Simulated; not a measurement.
Species: C5H8, net charge 0, singlet state. SMILES: C1C2(CC2)C1
Coordinates optimised at B3LYP-D3(BJ)/def2-TZVP:
```xyz
13

C      0.0000     0.0000     0.0000
C     -0.0042     0.7545     1.2698
C     -0.0040    -0.7717     1.2594
C      0.7672     0.0086    -1.2621
C     -0.7590     0.0085    -1.2671
H     -0.9167     1.2536     1.5717
H      0.9063     1.2537     1.5777
H     -0.9164    -1.2750     1.5546
H      0.9065    -1.2748     1.5605
H      1.2695    -0.9007    -1.5682
H      1.2693     0.9221    -1.5558
H     -1.2591    -0.9009    -1.5764
H     -1.2593     0.9220    -1.5641
```

Computed values are from the program. Correlated levels leave the core frozen unless marked. UHF or UKS for open shells. Spin-orbit coupling is left out. Non-relativistic. CBS(X,Y): correlation extrapolated as X^-3; Hartree-Fock from the larger set. The bracket is a focal-point correction in the basis named.

**Question.** What is the dipole moment at wB97M-V/def2-TZVPD?

**Answer.** 0.00 D.

**Question.** What is the total energy at RI-MP2/CBS(cc-pVTZ,cc-pVQZ)+[CCSD(T)-MP2]/cc-pVTZ?

**Answer.** -194.9998 Eh.

**Question.** What is the T1 diagnostic at CCSD/cc-pVTZ?

**Answer.** 0.008.

**Question.** What is the atomisation energy De at RI-MP2/CBS(cc-pVTZ,cc-pVQZ)+[CCSD(T)-MP2]/cc-pVTZ?

**Answer.** 1282.3 kcal/mol.
